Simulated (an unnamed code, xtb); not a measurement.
# Two structures of CH5B2

Structure X: a doublet given by its coordinates. Structure Y: `B[B]C`, a doublet. Both are isolated molecules in the gas phase, relaxed with B3LYP-D3(BJ)/6-311G**; the shapes shown needn't be the lowest conformers.

X (Å):

```xyz
8

C    -0.8879    1.5959    1.1140
B    -1.0588    0.9657   -0.2826
B    -2.3504    1.5362    0.6301
H    -2.2562    1.3790   -0.6870
H    -3.4939    1.6773    0.8820
H    -0.5689    0.3854   -1.1849
H    -0.5775    0.9645    1.9480
H    -0.4014    2.5793    1.1877
```

Close contacts (Å): C1–B2 1.54, C1–B3 1.54, B2–B3 1.68, C1–H7 1.09, C1–H8 1.10, B2–H4 1.33, B2–H6 1.18, B3–H4 1.33, B3–H5 1.18.

Y (Å):

```yaml
atoms:
  - { symbol: C, position_ang: [-0.1247, 1.3976, 0.6935] }
  - { symbol: B, position_ang: [-3.1502, 1.3535, 0.0945] }
  - { symbol: B, position_ang: [-1.6137, 1.3737, 0.3787] }
  - { symbol: H, position_ang: [-3.5670, 1.2575, -1.0219] }
  - { symbol: H, position_ang: [-3.9375, 1.4340, 0.9909] }
  - { symbol: H, position_ang: [0.3909, 0.4739, 0.4087] }
  - { symbol: H, position_ang: [0.3969, 2.2473, 0.2393] }
  - { symbol: H, position_ang: [-0.0204, 1.5018, 1.7830] }
```

Question: Estimate which is lower in electronic energy at CCSD(T)/def2-SVP + ΔMP2/def2-TZVPP, and by roughly how much.

Answer: The CCSD(T)/def2-SVP + ΔMP2/def2-TZVPP calculation puts structure Y lower, by 4.4 kcal/mol.

How the difference moves with the method:

```csv
level,geometry,E(Y) − E(X) (kcal/mol),departure from the last row (kcal/mol),"job, with rough time for the two"
B3LYP-D3(BJ)/6-311G**,B3LYP-D3(BJ)/6-311G**,−8.2,−3.8,"optimisation, 1.9 min"
HF/def2-SVP,B3LYP-D3(BJ)/6-311G**,−15.8,−11.3,part of the CCSD(T) run
MP2/def2-SVP,B3LYP-D3(BJ)/6-311G**,−1.7,+2.7,part of the CCSD(T) run
CCSD(T)/def2-SVP,B3LYP-D3(BJ)/6-311G**,−4.2,+0.2,single point
CCSD(T)/def2-SVP + ΔMP2/def2-TZVPP,B3LYP-D3(BJ)/6-311G**,−4.4,,"single point, 29 s"
```

The levels shown agree on the order. The largest departure from CCSD(T)/def2-SVP + ΔMP2/def2-TZVPP is that of HF/def2-SVP, 11.3 kcal/mol. Levels run at GFN2-xTB geometries aren't shown. The last row adds to CCSD(T) the change of the MP2 difference between the two basis sets, here −0.2 kcal/mol.

With harmonic frequencies from B3LYP-D3(BJ)/6-311G** (ideal gas, rigid rotor, one conformer each, 298.15 K, 1 atm): on the last row, ΔE + ΔZPE = −4.0, ΔH = −3.4, ΔG = −5.0 kcal/mol.

Open shells are spin-unrestricted. The correlated steps freeze 3 core orbitals. Run with the unnamed code; the last row on 2 threads of AMD EPYC (Zen 3) on a shared host.

Cost: 14 timed runs behind this (inputs of 8 atoms), on 2 threads of AMD EPYC (Zen 3). The machines were shared with other jobs. The unnamed code was a development build.
